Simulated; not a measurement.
Molecular dynamics of C3H4F2O

Input:

```yaml
crystal:
  periodic: [false, false, false]
  atoms:
    - { symbol: C, position_ang: [-0.823652, -0.75613, 0.706725] }
    - { symbol: C, position_ang: [0.010379, -0.307203, -0.378082] }
    - { symbol: O, position_ang: [0.081502, -0.880685, -1.634202] }
    - { symbol: C, position_ang: [0.525329, 0.990196, 0.184986] }
    - { symbol: F, position_ang: [1.732179, 0.929908, 0.904068] }
    - { symbol: F, position_ang: [0.639789, 2.084297, -0.663411] }
    - { symbol: H, position_ang: [-0.951613, -1.840129, 0.864439] }
    - { symbol: H, position_ang: [-1.787257, -0.242691, 0.842877] }
    - { symbol: H, position_ang: [0.921662, -0.474211, -2.049335] }
    - { symbol: H, position_ang: [-0.265114, 0.445446, 1.224936] }
magnetization:
  spin_polarized: true
basis:
  gaussian: { orbitals: STO-3G }
hamiltonian:
  xc: r2scanh
  dispersion: d4
md:
  timestep: 0.5
  n_steps: 93
  ensemble: nve
  temperature: 300.0
  initial_velocities: maxwell_boltzmann
  seed: 9610
```

Command:

```bash
$ dft run input.yaml --threads 1 --pin off --max-ram 2048MiB --backend cpu --events-out ev --progress --plain --runs-dir out
```

It starts at the highest image of a converged band. Of that band: Beside the main top the profile has a ripple of under 15 meV (maxima at images 2, 5), which may be a very shallow well or noise. Neighbouring images differ by up to 3.6 eV, so the band resolves the path poorly. A vibrational analysis at the climbing image gives one clearly imaginary mode, 1829i cm⁻¹: a first-order saddle point.

Output, in part (step lines, the closing report, with atoms numbered from 0):

```
md step     0: t =     0.00 fs  T =   300.0 K  F+E_penalty+E_count = -10502.16372308 eV  E_kin = 0.310224 eV  conserved = -10501.85349909 eV  (45 SCF iters)
md step     1: t =     0.50 fs  T =   297.6 K  F+E_penalty+E_count = -10502.16118922 eV  E_kin = 0.307750 eV  conserved = -10501.85343902 eV  (35 SCF iters)
md step     2: t =     1.00 fs  T =   291.3 K  F+E_penalty+E_count = -10502.15454556 eV  E_kin = 0.301244 eV  conserved = -10501.85330180 eV  (36 SCF iters)
md step     3: t =     1.50 fs  T =   283.1 K  F+E_penalty+E_count = -10502.14590901 eV  E_kin = 0.292791 eV  conserved = -10501.85311817 eV  (36 SCF iters)
md step     4: t =     2.00 fs  T =   275.8 K  F+E_penalty+E_count = -10502.13815327 eV  E_kin = 0.285232 eV  conserved = -10501.85292158 eV  (51 SCF iters)
md step     5: t =     2.50 fs  T =   272.4 K  F+E_penalty+E_count = -10502.13440865 eV  E_kin = 0.281681 eV  conserved = -10501.85272726 eV  (50 SCF iters)
md step     6: t =     3.00 fs  T =   275.9 K  F+E_penalty+E_count = -10502.13783597 eV  E_kin = 0.285312 eV  conserved = -10501.85252433 eV  (51 SCF iters)
md step     7: t =     3.50 fs  T =   289.6 K  F+E_penalty+E_count = -10502.15179861 eV  E_kin = 0.299511 eV  conserved = -10501.85228758 eV  (49 SCF iters)
[... lines left out ...]
Total energy: -10504.84104603 eV, -386.0457880048 hartree
Atom 0 at    -0.633899    -1.153776     0.714746 Å, force    -0.408343     1.902583    -0.913134 eV/Å
Atom 1 at     0.103223    -0.152248    -0.266514 Å, force    -3.810682    -3.897754    -1.266298 eV/Å
Atom 2 at    -0.344155    -0.651800    -1.538954 Å, force     0.186978     0.587216     0.517911 eV/Å
Atom 3 at     1.007701     0.806217    -0.064863 Å, force    -0.821498     4.254247    -1.619829 eV/Å
Atom 4 at     1.385514     1.183488     1.160304 Å, force     0.902492     0.346523     1.750293 eV/Å
Atom 5 at     0.898640     2.001142    -0.891795 Å, force     1.193511    -2.112519     0.581230 eV/Å
Atom 6 at    -0.330547    -2.130272     0.245074 Å, force    -0.347100     0.155161     2.026840 eV/Å
Atom 7 at    -1.775714    -1.034090     0.603889 Å, force     1.877829    -0.112613    -0.525528 eV/Å
Atom 8 at    -0.196399     0.088948    -2.218332 Å, force     0.393228     0.493007     0.025217 eV/Å
Atom 9 at    -0.483659    -0.797087     1.767705 Å, force     0.833584    -1.615851    -0.576703 eV/Å
Dipole moment:    -0.084710    -0.011709    -0.056403 e Å
```

The steps, from the saved trajectory:

```json
{"time (fs)": "0.0", "T (K)": "300", "potential energy less start (eV)": "0.000", "conserved less start (meV/atom)": "0.00"}
{"time (fs)": "1.5", "T (K)": "283", "potential energy less start (eV)": "0.018", "conserved less start (meV/atom)": "0.04"}
{"time (fs)": "3.0", "T (K)": "276", "potential energy less start (eV)": "0.026", "conserved less start (meV/atom)": "0.10"}
{"time (fs)": "4.5", "T (K)": "367", "potential energy less start (eV)": "-0.067", "conserved less start (meV/atom)": "0.22"}
{"time (fs)": "6.0", "T (K)": "712", "potential energy less start (eV)": "-0.425", "conserved less start (meV/atom)": "0.20"}
{"time (fs)": "7.5", "T (K)": "1291", "potential energy less start (eV)": "-1.028", "conserved less start (meV/atom)": "-0.35"}
{"time (fs)": "9.0", "T (K)": "1705", "potential energy less start (eV)": "-1.454", "conserved less start (meV/atom)": "-0.13"}
{"time (fs)": "10.5", "T (K)": "1978", "potential energy less start (eV)": "-1.742", "conserved less start (meV/atom)": "-0.76"}
{"time (fs)": "12.0", "T (K)": "1676", "potential energy less start (eV)": "-1.426", "conserved less start (meV/atom)": "-0.28"}
{"time (fs)": "13.5", "T (K)": "1220", "potential energy less start (eV)": "-0.949", "conserved less start (meV/atom)": "0.24"}
{"time (fs)": "15.0", "T (K)": "1256", "potential energy less start (eV)": "-0.987", "conserved less start (meV/atom)": "0.20"}
{"time (fs)": "16.5", "T (K)": "1729", "potential energy less start (eV)": "-1.482", "conserved less start (meV/atom)": "-0.47"}
{"time (fs)": "18.0", "T (K)": "1862", "potential energy less start (eV)": "-1.622", "conserved less start (meV/atom)": "-0.66"}
{"time (fs)": "19.5", "T (K)": "1742", "potential energy less start (eV)": "-1.489", "conserved less start (meV/atom)": "0.15"}
{"time (fs)": "21.0", "T (K)": "1910", "potential energy less start (eV)": "-1.673", "conserved less start (meV/atom)": "-0.80"}
{"time (fs)": "22.5", "T (K)": "1568", "potential energy less start (eV)": "-1.311", "conserved less start (meV/atom)": "0.02"}
{"time (fs)": "24.0", "T (K)": "1407", "potential energy less start (eV)": "-1.142", "conserved less start (meV/atom)": "0.28"}
{"time (fs)": "25.5", "T (K)": "1795", "potential energy less start (eV)": "-1.547", "conserved less start (meV/atom)": "-0.05"}
{"time (fs)": "27.0", "T (K)": "2285", "potential energy less start (eV)": "-2.061", "conserved less start (meV/atom)": "-0.86"}
{"time (fs)": "28.5", "T (K)": "2187", "potential energy less start (eV)": "-1.951", "conserved less start (meV/atom)": "0.10"}
{"time (fs)": "30.0", "T (K)": "2323", "potential energy less start (eV)": "-2.100", "conserved less start (meV/atom)": "-0.77"}
{"time (fs)": "31.5", "T (K)": "2112", "potential energy less start (eV)": "-1.879", "conserved less start (meV/atom)": "-0.48"}
{"time (fs)": "33.0", "T (K)": "1545", "potential energy less start (eV)": "-1.285", "conserved less start (meV/atom)": "0.21"}
{"time (fs)": "34.5", "T (K)": "1433", "potential energy less start (eV)": "-1.170", "conserved less start (meV/atom)": "0.24"}
{"time (fs)": "36.0", "T (K)": "1846", "potential energy less start (eV)": "-1.601", "conserved less start (meV/atom)": "-0.22"}
{"time (fs)": "37.5", "T (K)": "2189", "potential energy less start (eV)": "-1.961", "conserved less start (meV/atom)": "-0.79"}
{"time (fs)": "39.0", "T (K)": "2207", "potential energy less start (eV)": "-1.970", "conserved less start (meV/atom)": "0.28"}
{"time (fs)": "40.5", "T (K)": "2617", "potential energy less start (eV)": "-2.405", "conserved less start (meV/atom)": "-0.93"}
{"time (fs)": "42.0", "T (K)": "2490", "potential energy less start (eV)": "-2.266", "conserved less start (meV/atom)": "-0.21"}
{"time (fs)": "43.5", "T (K)": "2283", "potential energy less start (eV)": "-2.050", "conserved less start (meV/atom)": "0.11"}
{"time (fs)": "45.0", "T (K)": "2453", "potential energy less start (eV)": "-2.226", "conserved less start (meV/atom)": "0.05"}
{"time (fs)": "46.5", "T (K)": "2884", "potential energy less start (eV)": "-2.677", "conserved less start (meV/atom)": "-0.51"}
```

The run went to its last step. The conserved energy stayed within 1 meV per atom of its start (net change -0.51 meV per atom), so the integration is sound. The system heated up, since it started high on the potential surface and ran downhill. A run of 0.046 ps of so small a system gives no equilibrium averages. The orbitals stay closed-shell, which can raise the energy where a bond breaks towards radicals; this wasn't checked here. Limits of this set-up: minimal basis.

The step under study would form C1–H10 and break C4–H10. These pairs go: C1–H10 1.42 → 1.12 Å, C4–H10 1.42 → 2.86 Å. In the last frame they stand as after the step (other bonds may differ from the relaxed reactants and products). It ends as one piece, C3H4F2O. Pairs count as bonded within 1.25 times the sum of covalent radii (0.12 Å more for H–H).

Last frame:

```xyz
10
Properties=species:S:1:pos:R:3
C -0.634 -1.154 0.715
C 0.103 -0.152 -0.267
O -0.344 -0.652 -1.539
C 1.008 0.806 -0.065
F 1.385 1.183 1.160
F 0.899 2.001 -0.892
H -0.331 -2.130 0.245
H -1.776 -1.034 0.604
H -0.196 0.089 -2.218
H -0.484 -0.797 1.768
```

Run time: 10 min on 1 CPU thread of a shared host.
